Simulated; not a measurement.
System: C$_{6}$H$_{13}$O, net charge 0, doublet state. It need not be the lowest isomer of its formula. 
Structure (B3LYP-D3(BJ)/def2-TZVP minimum search):
```
C
H 1 1.0960
H 1 1.0962 2 105.97
C 1 1.5255 2 109.32 3 -117.76
H 4 1.0943 1 109.76 2 -64.12
H 4 1.0945 5 106.15 1 118.43
C 1 1.5269 2 109.23 3 117.55
H 7 1.0948 1 109.14 2 64.37
H 7 1.0949 8 106.07 1 -117.47
C 7 1.5260 8 109.58 9 -118.20
H 10 1.0915 7 111.51 8 57.98
H 10 1.0927 11 107.74 7 122.12
H 10 1.0928 11 107.74 12 115.75
C 4 1.5428 5 108.86 6 117.40
H 14 1.0937 4 109.13 5 62.63
H 14 1.0996 15 105.98 4 -116.68
C 14 1.4859 15 108.63 16 -117.70
O 17 1.3731 14 119.30 15 169.16
H 18 0.9649 17 109.32 14 -27.30
H 17 1.0821 18 111.46 19 -177.12
```
Charge 0, spin multiplicity 2.


Wanted: enthalpy of formation at 298 K (from the atomisation energy, B3LYP-D3(BJ)/def2-TZVP harmonic zero-point and thermal terms from the program, and the atoms' enthalpies of formation in the G2/97 table; no spin-orbit terms, and no core term in the frozen-core levels), in kcal/mol. Cores are frozen in the correlated levels unless marked. Open shells are spin-unrestricted. No spin-orbit coupling. No relativistic terms. The coupled-cluster limit lacks core correlation, which all-electron functionals hold. CBS marks a two-point X^-3 extrapolation of the correlation energy; Hartree-Fock from the larger set. [CCSD(T)-MP2]/basis is that difference in the basis named.

```json
[
 {"level": "HF/cc-pVTZ", "program": "unnamed code", "enthalpy of formation at 298 K (kcal/mol)": "442.5", "minus last row": "473.8"},
 {"level": "HF/cc-pVQZ", "program": "unnamed code", "enthalpy of formation at 298 K (kcal/mol)": "440.3", "minus last row": "471.6"},
 {"level": "SVWN5/def2-TZVPD", "program": "unnamed code", "enthalpy of formation at 298 K (kcal/mol)": "-296.4", "minus last row": "-265.1"},
 {"level": "PBE/def2-TZVPD", "program": "unnamed code", "enthalpy of formation at 298 K (kcal/mol)": "-61.8", "minus last row": "-30.5"},
 {"level": "BLYP-D4/def2-TZVPD", "program": "unnamed code + dftd4", "enthalpy of formation at 298 K (kcal/mol)": "-22.9", "minus last row": "8.4"},
 {"level": "revPBE-D4/def2-TZVPD", "program": "unnamed code + dftd4", "enthalpy of formation at 298 K (kcal/mol)": "-28.2", "minus last row": "3.1"},
 {"level": "revPBE/def2-TZVPD", "program": "unnamed code", "enthalpy of formation at 298 K (kcal/mol)": "1.7", "minus last row": "33.0"},
 {"level": "B3LYP-D3(BJ)/def2-TZVPD", "program": "unnamed code + dftd3", "enthalpy of formation at 298 K (kcal/mol)": "-33.5", "minus last row": "-2.2"},
 {"level": "PBE0/def2-TZVP", "program": "unnamed code", "enthalpy of formation at 298 K (kcal/mol)": "-37.1", "minus last row": "-5.8"},
 {"level": "r2SCANh-D4/def2-TZVPD", "program": "unnamed code + dftd4", "enthalpy of formation at 298 K (kcal/mol)": "-29.4", "minus last row": "1.9"},
 {"level": "r2SCANh/def2-TZVPD", "program": "unnamed code", "enthalpy of formation at 298 K (kcal/mol)": "-26.9", "minus last row": "4.4"},
 {"level": "HSE06-D3(BJ)/def2-TZVPD", "program": "unnamed code + dftd3", "enthalpy of formation at 298 K (kcal/mol)": "-45.6", "minus last row": "-14.3"},
 {"level": "wB97M-V/def2-TZVPD", "program": "unnamed code", "enthalpy of formation at 298 K (kcal/mol)": "-33.2", "minus last row": "-1.9"},
 {"level": "B2GP-PLYP/def2-TZVPD", "program": "unnamed code", "enthalpy of formation at 298 K (kcal/mol)": "-3.4", "minus last row": "27.9"},
 {"level": "B2PLYP-D4/def2-TZVPD", "program": "unnamed code + dftd4", "enthalpy of formation at 298 K (kcal/mol)": "-12.8", "minus last row": "18.5"},
 {"level": "MP2/STO-3G", "program": "unnamed code", "enthalpy of formation at 298 K (kcal/mol)": "-48.1", "minus last row": "-16.8"},
 {"level": "MP2/cc-pVTZ", "program": "unnamed code", "enthalpy of formation at 298 K (kcal/mol)": "-8.4", "minus last row": "22.9"},
 {"level": "CCSD/STO-3G", "program": "unnamed code", "enthalpy of formation at 298 K (kcal/mol)": "-77.0", "minus last row": "-45.7"},
 {"level": "CCSD(T)/6-31G*", "program": "unnamed code", "enthalpy of formation at 298 K (kcal/mol)": "128.5", "minus last row": "159.8"},
 {"level": "CCSD(T)/cc-pVDZ", "program": "unnamed code", "enthalpy of formation at 298 K (kcal/mol)": "97.5", "minus last row": "128.8"},
 {"level": "RI-MP2/CBS(cc-pVTZ,cc-pVQZ)+[CCSD(T)-MP2]/cc-pVTZ", "program": "unnamed code", "enthalpy of formation at 298 K (kcal/mol)": "-31.3", "minus last row": "0.0"}
]
```
